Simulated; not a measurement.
`CCCNC` → `CCC(C)N`  (isomerisation)

Program: an electronic-structure code. Geometries: PBE0-D4/def2-TZVP. ΔE: electronic, gas phase. CBS: MP2 limit from def2 TZ/QZ plus the TZ coupled-cluster correction, frozen cores. DFT in def2-TZVPP. B3LYP here is the variant with VWN-RPA as its local correlation; programs differ in this. HSE06 is defined as in plane-wave codes. Each species was taken in one conformer, which may not be the lowest.

```json
{"level": "BLYP-D4", "ΔE (kcal/mol)": "-7.9"}
{"level": "r2SCAN-D4", "ΔE (kcal/mol)": "-9.3"}
{"level": "B3LYP", "ΔE (kcal/mol)": "-8.0"}
{"level": "HSE06", "ΔE (kcal/mol)": "-8.7"}
{"level": "RPA@PBE/def2-TZVPP", "ΔE (kcal/mol)": "-8.8"}
{"level": "CCSD(T)/def2-SVP", "ΔE (kcal/mol)": "-8.1"}
{"level": "CCSD(T)/def2-TZVPP", "ΔE (kcal/mol)": "-9.5"}
{"level": "HF/def2-QZVPP", "ΔE (kcal/mol)": "-7.9"}
```

Q: What does CCSD(T)/CBS give? (An estimate is asked.)

A: Computed: -9.8 kcal/mol. The listed levels differ from it by 1.9, 0.5, 1.8, 1.1, 1.0, 1.7, 0.3, 1.9 kcal/mol.

Largest T1 diagnostic among the species: 0.009.

In def2-TZVPP, CCSD(T) changes the Hartree–Fock value by −1.5 kcal/mol (the triples alone add −0.2 kcal/mol) and MP2 changes it by −2.0 kcal/mol. Leaving LDA and LC-ωPBE aside and taking each functional with its dispersion term where it has one, the values, not all of them listed here, spread over 1.6 kcal/mol, from B97M-V to BLYP-D4. At CCSD(T), def2-SVP lies +1.7 kcal/mol from the extrapolated value and def2-TZVPP +0.4 kcal/mol.

CCSD(T)/CBS has its own doubt, a few kJ/mol and more with outer-core shells, so smaller differences from it don't rank the levels.

Wall times of runs on species here (16 atoms): BLYP-D4/def2-TZVPP single point (2 runs), 1.9 to 3.4 s each; r2SCAN-D4/def2-TZVPP single point (2 runs), 3.4 to 6.5 s each; PBE0-D4/def2-TZVP relaxation (2 runs), 18 to 31 s each; CCSD(T)/def2-TZVPP single point (2 runs), 5.9 to 11 min each. They ran on 4 threads of Intel Xeon Platinum 8375C or Intel Xeon Platinum 8581C. The hosts were shared with other jobs. The program was a development build.
